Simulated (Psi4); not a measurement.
# OF2 (oxygen difluoride) at M06-L/heavy-aug-cc-pVDZ (sweep point 3), part 2 of 2

Psi4 1.11. Earlier steps stand in the parts before.

## Step 3: The doublet cation at the same level

File calc.py:

```python
import psi4

psi4.set_memory('1600 MB')
psi4.set_num_threads(1)
psi4.set_output_file('run.log', False)

m = psi4.geometry("""
1 2
F      1.80693722    -0.62461118     0.92766655
O      0.00137950     1.02971177     0.11351585
F     -1.80831672    -0.40510059    -1.04118240
units bohr
symmetry c1
""")

psi4.set_options({
    'basis': 'heavy-aug-cc-pVDZ',
    'reference': 'uks',
    'puream': True,
    'scf_type': 'pk',
    'dft_radial_points': 99,
    'dft_spherical_points': 590,
    'maxiter': 150,
})

energy_value, wavefunction = psi4.energy("m06-l", return_wfn=True)
print(f'm06-l energy: {energy_value:.10f} Eh')
for k, v in sorted(psi4.core.scalar_variables().items()):
    print(f'{k:45s} {v:18.10f}')
```

Run with:

```bash
$ python calc.py
```

run.log:

```text
INFO     [psi4.driver.driver:534] Return energy(): -274.1950638014088

    h
    h
    h

    -----------------------------------------------------------------------

    Memory:     1.5 GiB
    Threads:    1
                ecpint, einsums, f̶o̶r̶t̶e̶, gauxc, gcp, g̶d̶m̶a̶, geometric, g̶p̶u̶_̶d̶f̶c̶c̶,
                i̶n̶t̶e̶g̶r̶a̶t̶o̶r̶x̶x̶, i̶p̶i̶, libefp, m̶d̶i̶, m̶p̶2̶d̶, m̶r̶c̶c̶, ooo,
                o̶p̶e̶n̶f̶e̶r̶m̶i̶o̶n̶p̶s̶i̶4̶, pcmsolver, p̶s̶i̶4̶f̶o̶c̶k̶c̶i̶, p̶s̶i̶x̶a̶s̶,
                p̶y̶e̶i̶n̶s̶u̶m̶s̶, r̶e̶s̶p̶, s̶i̶m̶i̶n̶t̶, s̶n̶s̶m̶p̶2̶,
                v̶2̶r̶d̶m̶_̶c̶a̶s̶s̶c̶f̶

   => Loading Basis Set <=

    Name: HEAVY-AUG-CC-PVDZ
    Role: ORBITAL
    Keyword: BASIS

         ---------------------------------------------------------
                                   SCF
                              UKS Reference
                        1 Threads,   1525 MiB Core
         ---------------------------------------------------------

  ==> Geometry <==

    Molecular point group: c1
    Full point group: Cs

    Geometry (in Bohr), charge = 1, multiplicity = 2:

       Center              X                  Y                   Z               Mass
    ------------   -----------------  -----------------  -----------------  -----------------
         F            2.033386479402    -0.569932340012    -0.000000000000    18.998403162730
         O            0.059124091669     1.091979959070    -0.000000000000    15.994914619570
         F           -2.083163546985    -0.349414726265     0.000000000000    18.998403162730

  Running in c1 symmetry.

  Rotational constants: A =      2.21479  B =      0.37290  C =      0.31917 [cm^-1]
  Rotational constants: A =  66397.61322  B =  11179.34976  C =   9568.33205 [MHz]
  Nuclear repulsion =   75.433387308923216

  Charge       = 1
  Multiplicity = 2
  Electrons    = 25
  Nalpha       = 13
  Nbeta        = 12

  ==> Algorithm <==

  SCF Algorithm Type is PK.
  DIIS enabled.
  MOM disabled.
  Fractional occupation disabled.
  Guess Type is SAD.
  Energy threshold   = 1.00e-06
  Density threshold  = 1.00e-06
  Integral threshold = 1.00e-12

  ==> Primary Basis <==

  Basis Set: HEAVY-AUG-CC-PVDZ
    Blend: HEAVY-AUG-CC-PVDZ
    Number of shells: 27
    Number of basis functions: 69
    Number of Cartesian functions: 75
    Spherical Harmonics?: true
    Max angular momentum: 2

  ==> DFT Potential <==

   => LibXC <=

    Version 7.1.2

   => Composite Functional: M06-L <=

    M06-L Meta-GGA XC Functional

    Deriv               =              1
    GGA                 =           TRUE
    Meta                =           TRUE

    Exchange Hybrid     =          FALSE
    MP2 Hybrid          =          FALSE

   => Exchange Functionals <=

    1.0000   XC_MGGA_X_M06_L

   => Correlation Functionals <=

    1.0000   XC_MGGA_C_M06_L

   => LibXC Density Thresholds  <==

    XC_MGGA_C_M06_L:  1.00E-12
    XC_MGGA_X_M06_L:  1.00E-15

   => Molecular Quadrature <=

    Radial Scheme          =       TREUTLER
    Pruning Scheme         =           NONE
    Nuclear Scheme         =       TREUTLER

    Blocking Scheme        =         OCTREE
    BS radius alpha        =              1
    Pruning alpha          =              1
    Radial Points          =             99
    Spherical Points       =            590
    Total Points           =         172400
    Total Blocks           =           1304
    Max Points             =            256
    Max Functions          =             69
    Weights Tolerance      =       1.00E-15

  ==> Integral Setup <==

  Using in-core PK algorithm.
   Calculation information:
      Number of atoms:                   3
      Number of AO shells:              27
      Number of primitives:             75
      Number of atomic orbitals:        75
      Number of basis functions:        69

      Integral cutoff                 1.00e-12
      Number of threads:                 1

  Performing in-core PK
  Using 5834640 doubles for integral storage.
  We computed 71590 shell quartets total.
  Whereas there are 71631 unique shell quartets.

  ==> DiskJK: Disk-Based J/K Matrices <==

    J tasked:                  Yes
    K tasked:                   No
    wK tasked:                  No
    Memory [MiB]:              319
    Schwarz Cutoff:          1E-12

  Cached 100.0% of DFT collocation blocks in 0.805 [GiB].

  Minimum eigenvalue in the overlap matrix is 2.2392498313E-03.
  Reciprocal condition number of the overlap matrix is 4.5421416234E-04.
    Using symmetric orthogonalization.

  ==> Pre-Iterations <==

  SCF Guess: Superposition of Atomic Densities via on-the-fly atomic UHF (no occupation information).

   -------------------------
    Irrep   Nso     Nmo
   -------------------------
     A         69      69
   -------------------------
    Total      69      69
   -------------------------

  ==> Iterations <==

                        Total Energy        Delta E     RMS |[F,P]|

   @UKS iter SAD:  -274.39319681348564   -2.74393e+02   0.00000e+00
   @UKS iter   1:  -274.11564682041211    2.77550e-01   6.62256e-03 DIIS/ADIIS
   @UKS iter   2:  -273.53958087624437    5.76066e-01   1.95478e-02 DIIS/ADIIS
   @UKS iter   3:  -274.18758160307203   -6.48001e-01   2.21019e-03 DIIS/ADIIS
   @UKS iter   4:  -274.19480074479122   -7.21914e-03   3.58645e-04 DIIS/ADIIS
   @UKS iter   5:  -274.19399066147770    8.10083e-04   7.50323e-04 DIIS/ADIIS
   @UKS iter   6:  -274.19503992736145   -1.04927e-03   8.65340e-05 DIIS
   @UKS iter   7:  -274.19505862183735   -1.86945e-05   3.26977e-05 DIIS
   @UKS iter   8:  -274.19506317412981   -4.55229e-06   7.40526e-06 DIIS
   @UKS iter   9:  -274.19506377986062   -6.05731e-07   1.98149e-06 DIIS
   @UKS iter  10:  -274.19506380140882   -2.15482e-08   5.07979e-07 DIIS
  Energy and wave function converged.

  ==> Post-Iterations <==

   Electrons on quadrature grid:
      Nalpha   =   12.9999999407 ; deviation = -5.931e-08
      Nbeta    =   11.9999999482 ; deviation = -5.176e-08
      Ntotal   =   24.9999998889 ; deviation = -1.111e-07

   @Spin Contamination Metric:   3.995682154E-03
   @S^2 Expected:                7.500000000E-01
   @S^2 Observed:                7.539956822E-01
   @S   Expected:                5.000000000E-01
   @S   Observed:                5.000000000E-01

    Orbital Energies [Eh]
    ---------------------

    Alpha Occupied:

       1A    -25.031261     2A    -25.031006     3A    -19.693332
       4A     -1.756904     5A     -1.623801     6A     -1.343595
       7A     -1.008297     8A     -0.949774     9A     -0.945042
      10A     -0.819950    11A     -0.798266    12A     -0.788372
      13A     -0.730638

    Alpha Virtual:

      14A     -0.529467    15A     -0.486824    16A     -0.164472
      17A     -0.118347    18A     -0.114063    19A     -0.112010
      20A     -0.032584    21A     -0.025412    22A     -0.022552
      23A     -0.007916    24A     -0.006478    25A      0.065628
      26A      0.136738    27A      0.181312    28A      0.424235
      29A      0.457426    30A      0.473011    31A      0.524631
      32A      0.570122    33A      0.611143    34A      0.709279
      35A      0.783616    36A      0.788634    37A      0.813381
      38A      0.883959    39A      0.939757    40A      0.943555
      41A      0.948974    42A      0.949214    43A      0.967483
      44A      0.997974    45A      1.091692    46A      1.304033
      47A      1.309469    48A      1.391258    49A      1.404439
      50A      1.503065    51A      1.638201    52A      1.674124
      53A      2.546812    54A      2.606426    55A      2.678420
      56A      2.693018    57A      2.753907    58A      3.340343
      59A      3.575121    60A      3.965399    61A      4.024864
      62A      4.046912    63A      4.070541    64A      4.125965
      65A      4.144072    66A      4.155633    67A      4.241955
      68A      4.300423    69A      4.360641

    Beta Occupied:

       1A    -25.023417     2A    -25.023176     3A    -19.671554
       4A     -1.736966     5A     -1.612136     6A     -1.306258
       7A     -0.996759     8A     -0.930223     9A     -0.880439
      10A     -0.783981    11A     -0.783362    12A     -0.777003

    Beta Virtual:

      13A     -0.650163    14A     -0.503062    15A     -0.466611
      16A     -0.164302    17A     -0.119359    18A     -0.114294
      19A     -0.111648    20A     -0.033687    21A     -0.025684
      22A     -0.017290    23A     -0.011306    24A     -0.005374
      25A      0.064350    26A      0.136742    27A      0.180431
      28A      0.433153    29A      0.467414    30A      0.481170
      31A      0.530110    32A      0.574429    33A      0.666297
      34A      0.718126    35A      0.798174    36A      0.800718
      37A      0.819289    38A      0.892895    39A      0.950238
      40A      0.952974    41A      0.961134    42A      0.964587
      43A      0.971182    44A      1.001438    45A      1.098690
      46A      1.314819    47A      1.320072    48A      1.412276
      49A      1.415675    50A      1.525467    51A      1.652987
      52A      1.691042    53A      2.566938    54A      2.644521
      55A      2.749870    56A      2.760435    57A      2.804573
      58A      3.360566    59A      3.601301    60A      3.989776
      61A      4.047312    62A      4.073121    63A      4.094856
      64A      4.154758    65A      4.160891    66A      4.190713
      67A      4.251645    68A      4.309888    69A      4.369182

    Final Occupation by Irrep:
              A
    DOCC [    12 ]
    SOCC [     1 ]
    NA   [    13 ]
    NB   [    12 ]

  @UKS Final Energy:  -274.19506380140882

   => Energetics <=

    Nuclear Repulsion Energy =             75.4333873089232156
    One-Electron Energy =                -520.6605152763858086
    Two-Electron Energy =                 199.7926893861721851
    DFT Exchange-Correlation Energy =     -28.7606252201184205
    Empirical Dispersion Energy =           0.0000000000000000
    VV10 Nonlocal Energy =                  0.0000000000000000
    Total Energy =                       -274.1950638014088213

  UHF NO Occupations:
  HONO-2 :   11  A 1.9994376
  HONO-1 :   12  A 1.9993137
  HONO-0 :   13  A 1.0000000
  LUNO+0 :   14  A 0.0006863
  LUNO+1 :   15  A 0.0005624
  LUNO+2 :   16  A 0.0003614
  LUNO+3 :   17  A 0.0001750

Computation Completed

Properties will be evaluated at   0.000000,   0.000000,   0.000000 [a0]

Properties computed using the SCF density matrix

 Multipole Moments:

 ------------------------------------------------------------------------------------
     Multipole            Electronic (a.u.)      Nuclear  (a.u.)        Total (a.u.)
 ------------------------------------------------------------------------------------

 L = 1.  Multiply by 2.5417464519 to convert [e a0] to [Debye]
 Dipole X            :         -0.0104436            0.0249991            0.0145555
 Dipole Y            :         -0.2077338            0.4617161            0.2539823
 Dipole Z            :          0.0000000           -0.0000000            0.0000000
 Magnitude           :                                                    0.2543991

 ------------------------------------------------------------------------------------

	total time  =         12 seconds =       0.20 minutes
```

Standard output:

```text
m06-l energy: -274.1950638014 Eh
CURRENT ENERGY                                   -274.1950638014
CURRENT REFERENCE ENERGY                         -274.1950638014
DD SOLVATION ENERGY                                 0.0000000000
DFT FUNCTIONAL TOTAL ENERGY                      -274.1950638014
DFT TOTAL ENERGY                                 -274.1950638014
DFT VV10 ENERGY                                     0.0000000000
DFT XC ENERGY                                     -28.7606252201
GRID ELECTRONS ALPHA                               12.9999999407
GRID ELECTRONS BETA                                11.9999999482
GRID ELECTRONS TOTAL                               24.9999998889
NUCLEAR REPULSION ENERGY                           75.4333873089
ONE-ELECTRON ENERGY                              -520.6605152764
PCM POLARIZATION ENERGY                             0.0000000000
PE ENERGY                                           0.0000000000
SCF ITERATION ENERGY                             -274.1950638014
SCF ITERATIONS                                     10.0000000000
SCF TOTAL ENERGY                                 -274.1950638014
TWO-ELECTRON ENERGY                               199.7926893862
XC GRID RADIAL POINTS                              99.0000000000
XC GRID SPHERICAL POINTS                          590.0000000000
XC GRID TOTAL POINTS                           172400.0000000000
```

It took 12 s on 1 thread of Intel Xeon Platinum 8488C (Sapphire Rapids), shared host; peak memory 1.1 GiB.

## Step 4: Outcome

The summary covers parts 1 to 2.

Level: M06-L/heavy-aug-cc-pVDZ (sweep point 3).

| quantity | value |
| --- | --- |
| singlet OF2: total energy | -274.66528 Eh |
| singlet OF2: dipole moment | 0.20 D |
| singlet OF2: HOMO energy | -7.80 eV |
| singlet OF2: LUMO energy | -3.18 eV |
| singlet OF2: HOMO–LUMO gap | 4.62 eV |
| doublet cation: total energy | -274.19506 Eh |
| doublet cation: HOMO energy (highest over α and β) | -19.88 eV |
| doublet cation: LUMO energy (lowest over α and β) | -17.69 eV |
| doublet cation: ⟨S²⟩ | 0.754 |
| vertical ionisation energy (to the doublet cation) | 12.795 eV |

In words: Removing an electron at fixed nuclei costs 12.80 eV (295 kcal/mol). The negative HOMO energy of the first species, 7.80 eV, lies 4.99 eV below that difference.
